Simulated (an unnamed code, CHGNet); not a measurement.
**How the volume per atom of chalcopyrite AgGaSe2 moves with the method**

No measured value is used here.

```tsv
level (code)	value (Å³/atom)
CHGNet-r²SCAN (CHGNet)	(withheld)
LDA (unnamed code)	23.46
PBE (unnamed code)	25.73
PBE-D3(BJ) (unnamed code)	24.65
```

Q: Some entries are withheld; supply them.

A: 
- CHGNet-r²SCAN (CHGNet), value (Å³/atom): 24.86

The unnamed code's density-functional and Hartree–Fock values are scalar-relativistic unless marked +SOC, with PAW data made under PBE.

Machine-learned potentials (CHGNet-r²SCAN) are trained on DFT data, which may include these solids.

The unnamed code is an electronic-structure program.
